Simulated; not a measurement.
Input for the program: R-B3LYP/def2-TZVPPD on H2S (SMILES S). Files ending in .json are basis or fitting sets from the Basis Set Exchange.

Input:
```yaml
crystal:
  periodic: [false, false, false]
  atoms:
    - {symbol: S, position_ang: [-0.31625139, 0.11783703, -0.45729565]}
    - {symbol: H, position_ang: [-0.22977986, 1.43462952, -0.20979202]}
    - {symbol: H, position_ang: [0.59313329, -0.17891188, 0.48813437]}
basis:
  gaussian:
    orbitals: def2-TZVPPD.json
hamiltonian:
  xc: {name: B3LYP}
scf: {lower_state_search: off}
```

Output:

```
WARN dft: RAYON_NUM_THREADS=1 ignored (pool sized by the plan → 1); use --threads N
Functional definition: B3LYP
these checks for a lower state are left out or cut short: stability, starts, cluster_reference, orbital_swaps, neighbouring_geometries, increment
integrals: 0.01 GiB planned
462 factors; their error is unknown
mean field: 0.17 GiB planned
mean field evaluation 1: about -10868.4324 eV, gradient 1.4e1 eV
mean field evaluation 2: about -10868.5313 eV, gradient 1.4e1 eV
mean field evaluation 4: about -10868.9701 eV, gradient 4.5e-1 eV
mean field evaluation 8: about -10868.9894 eV, gradient 1.9e-3 eV
mean field -10868.98939771 eV, -399.4279931003 hartree, gradient 6.6e-6 eV, S^2 0.000000; 0 other end points of the search recorded, 0 dependent functions left out
reference -10868.98961260 eV, -399.4280009973 hartree; 9, 9 occupied and 76, 76 virtual orbitals, 462 factors
Total energy: -10868.98961260 eV, -399.4280009973 hartree
Checks for a lower state left out: stability, starts, cluster_reference, orbital_swaps, neighbouring_geometries, increment
```

The calculation finished and met its thresholds.

Cost: roughly 0.5 core-seconds.
